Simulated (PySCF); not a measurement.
# One shape, several levels: C2H7P (dimethylphosphine)

Aim: a comparison of 6 runs (B3LYP/6-311+G**, CAM-B3LYP/6-311+G**, M06-2X/6-311+G**, PBE/6-311+G**, PBE0/6-311+G**, TPSS/6-311+G**) of C2H7P (dimethylphosphine). The job is set up through a Python script.

Program for the calculation: PySCF 2.14.0.

## 1. The molecule

C2H7P: 10 atoms, total charge 0, spin state singlet. As SMILES, `CPC`. The C1–H6 distance was set to 2.403 Å, away from the relaxed value. At this shape a bond of the SMILES string is far longer than usual.

Bond lengths: C1–P2 1.844 Å, P2–C3 1.844 Å, C1–H4 1.092 Å, C1–H5 1.092 Å, P2–H7 1.422 Å, C3–H8 1.092 Å, C3–H9 1.092 Å, C3–H10 1.092 Å. Some angles: C1–P2–C3 100.2°, C1–P2–H7 97.1°, C3–P2–H7 97.1°, P2–C1–H4 113.1°, P2–C1–H5 109.3°, P2–C3–H8 108.8°, P2–C3–H9 109.3°, P2–C3–H10 113.1°, H4–C1–H5 109.1°, H8–C3–H9 107.6°.

## 2. A single-point energy at B3LYP/6-311+G(d,p) (run 1)

Contents of geometry.xyz:

```xyz
10
C2H7P
C      0.060505     0.293553    -1.715284
P      1.642135     0.582793    -0.813144
C      1.650245    -0.879917     0.309126
H     -0.044815    -0.730967    -2.077774
H     -0.003095     0.979673    -2.562054
H     -1.773550     0.787080    -0.243020
H      2.509495     0.047643    -1.804484
H      0.909595    -0.724097     1.096716
H      2.627835    -0.962397     0.788026
H      1.425215    -1.816147    -0.205624
```

Contents of calc.py:

```python
from pyscf import gto, dft

mol = gto.Mole()
mol.atom = 'geometry.xyz'
mol.verbose = 3
mol.max_memory = 1860
mol.basis = '6-311+g**'
mol.charge = 0
mol.build()

mf = dft.RKS(mol, xc='b3lyp')
mf.grids.level = 5
mf.conv_tol = 1e-10
mf.kernel()
if not mf.converged:
    mf = mf.newton().run(mf.mo_coeff, mf.mo_occ)

etot = mf.e_tot
print('Final energy', etot)
```

Started as:

```sh
$ OMP_NUM_THREADS=1 python calc.py
```

What it wrote:

```text
converged SCF energy = -421.659038439086
Final energy -421.65903843908626
```

It took 29 s on 1 thread of Arm Neoverse V1, shared host; peak memory 0.62 GiB.

## 3. A single-point energy at CAM-B3LYP/6-311+G(d,p) (run 2)

Contents of input.py:

```python
from pyscf import gto, dft

molecule = gto.Mole()
molecule.atom = '''
C      0.114338     0.554735    -3.241417
P      3.103185     1.101319    -1.536619
C      3.118511    -1.662802     0.584163
H     -0.084688    -1.381327    -3.926424
H     -0.005849     1.851314    -4.841580
H     -3.351524     1.487366    -0.459241
H      4.742258     0.090032    -3.409981
H      1.718885    -1.368345     2.072493
H      4.965888    -1.818667     1.489153
H      2.693266    -3.432020    -0.388573
'''
molecule.verbose = 3
molecule.basis = '6-311+g**'
molecule.charge = 0
molecule.max_memory = 1860
molecule.unit = 'bohr'
molecule.build()

calc0 = dft.RKS(molecule)
calc0.xc = 'cam-b3lyp'
calc0.conv_tol = 1e-10
calc0.grids.level = 5
calc0.kernel()
if not calc0.converged:
    calc0 = calc0.newton().run(calc0.mo_coeff, calc0.mo_occ)

e_tot = calc0.e_tot
print(f'total energy: {e_tot:.8f} hartree')
```

Started as:

```sh
$ OMP_NUM_THREADS=1 python input.py
```

What it wrote:

```text
converged SCF energy = -421.576565109637
total energy: -421.57656511 hartree
```

Wall time 50 s (1 thread of Arm Neoverse V1, shared host); peak memory 0.62 GiB.

## 4. The energy at M06-2X/6-311+G(d,p) (run 3)

Contents of input.py:

```python
from pyscf import gto, dft

mol = gto.Mole()
mol.atom = '''
C      0.060505     0.293553    -1.715284
P      1.642135     0.582793    -0.813144
C      1.650245    -0.879917     0.309126
H     -0.044815    -0.730967    -2.077774
H     -0.003095     0.979673    -2.562054
H     -1.773550     0.787080    -0.243020
H      2.509495     0.047643    -1.804484
H      0.909595    -0.724097     1.096716
H      2.627835    -0.962397     0.788026
H      1.425215    -1.816147    -0.205624
'''
mol.charge = 0
mol.max_memory = 1860
mol.verbose = 3
mol.basis = '6-311+g**'
mol.build()

mf = dft.RKS(mol)
mf.xc = 'm06-2x'
mf.conv_tol = 1e-10
mf.grids.level = 5
mf.kernel()
if not mf.converged:
    mf = mf.newton().run(mf.mo_coeff, mf.mo_occ)

etot = mf.e_tot
print('E = %.10f Eh' % etot)
```

Started as:

```sh
$ OMP_NUM_THREADS=1 python input.py
```

What it wrote:

```text
converged SCF energy = -421.548506106328
E = -421.5485061063 Eh
```

Wall time 69 s (1 thread of Arm Neoverse V1, shared host); peak memory 0.69 GiB.

Runs 4 to 5 aren't shown in full; the table further down has their settings and results.

## 5. A single-point energy at TPSS/6-311+G(d,p) (run 6)

Contents of run.py:

```python
from pyscf import gto, dft

mol = gto.M(
    atom=[
    ('C', (0.060505, 0.293553, -1.715284)),
    ('P', (1.642135, 0.582793, -0.813144)),
    ('C', (1.650245, -0.879917, 0.309126)),
    ('H', (-0.044815, -0.730967, -2.077774)),
    ('H', (-0.003095, 0.979673, -2.562054)),
    ('H', (-1.773550, 0.787080, -0.243020)),
    ('H', (2.509495, 0.047643, -1.804484)),
    ('H', (0.909595, -0.724097, 1.096716)),
    ('H', (2.627835, -0.962397, 0.788026)),
    ('H', (1.425215, -1.816147, -0.205624)),
],
    spin=0,
    max_memory=1860,
    verbose=4,
    basis='6-311+g**',
)

myscf = dft.RKS(mol)
myscf.xc = 'tpss'
myscf.conv_tol = 1e-10
myscf.grids.level = 5
myscf.kernel()
if not myscf.converged:
    myscf = myscf.newton().run(myscf.mo_coeff, myscf.mo_occ)

e_tot = myscf.e_tot
print('Final energy', e_tot)
```

Started as:

```sh
$ OMP_NUM_THREADS=1 python run.py
```

What it wrote:

```text
PySCF version 2.14.0

[... 83 lines left out ...]
converged SCF energy = -421.678230749928
Final energy -421.6782307499279
```

Run time: 72 s. Hardware: 1 thread of Arm Neoverse V1, shared host; peak memory 0.69 GiB.

## 6. Overview of the runs

```tsv
run	level	energy (Eh)	dipole moment (D)	HOMO energy (eV)	LUMO energy (eV)	wall time
1	B3LYP/6-311+G**	-421.659038	2.03	-6.75	-3.60	29 s
2	CAM-B3LYP/6-311+G**	-421.576565	2.03	-8.18	-2.34	50 s
3	M06-2X/6-311+G**	-421.548506	1.87	-7.90	-2.58	69 s
4	PBE/6-311+G**	-421.359293	1.95	-5.84	-4.16	33 s
5	PBE0/6-311+G**	-421.391017	2.00	-6.90	-3.37	29 s
6	TPSS/6-311+G**	-421.678231	2.05	-5.98	-4.10	72 s
```

## 7. Summary of results

| quantity | value |
| --- | --- |
| run 6: total energy | -421.67823 Eh |
| run 6: dipole moment | 2.05 D |
| run 6: HOMO energy | -5.98 eV |
| run 6: LUMO energy | -4.10 eV |
| run 6: HOMO–LUMO gap | 1.88 eV |

The dipole moment (its size) runs from 1.87 D (M06-2X/6-311+G**) to 2.05 D (TPSS/6-311+G**). The HOMO–LUMO gap runs from 1.68 eV (PBE/6-311+G**) to 5.85 eV (CAM-B3LYP/6-311+G**). Totals of different functionals can't be ranked against each other. In runs 1, 2, 3, 4, 5, 6 a closed-shell determinant meets a far-stretched bond, which it describes badly. All runs together took 4.7 min, the longest 72 s.
